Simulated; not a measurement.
in.yaml

```yaml
crystal:
  periodic: [false, false, false]
  atoms:
    - {symbol: Si, position_ang: [0.000000, 0.000000, 0.000000]}
    - {symbol: O, position_ang: [0.000000, 0.000000, 2.082000]}
basis:
  gaussian: {orbitals: aug-cc-pVTZ, fitting: {mean_field: def2-universal-jkfit}}
magnetization: {spin_polarized: false, initial_magnetization: 2}
correlation: {method: fci, electrons: all, diis_vectors: 4}
accuracy: high
scf: {lower_state_search: off}
output: {forces: true}
```

```sh
$ dft run in.yaml --threads 1 --pin off --events-out ev --progress --plain --max-ram 2393MiB
```

Question: How does this run end?

Answer: Refused. The settings were drawn as a stress test.
```
Error: "diis_vectors" apply only to coupled cluster; leave them out
```

The calculation behind this (2 atoms in its input) lasted 0.03 s of wall time on one thread of Arm Neoverse V2. The host was shared, and the program was a development build.
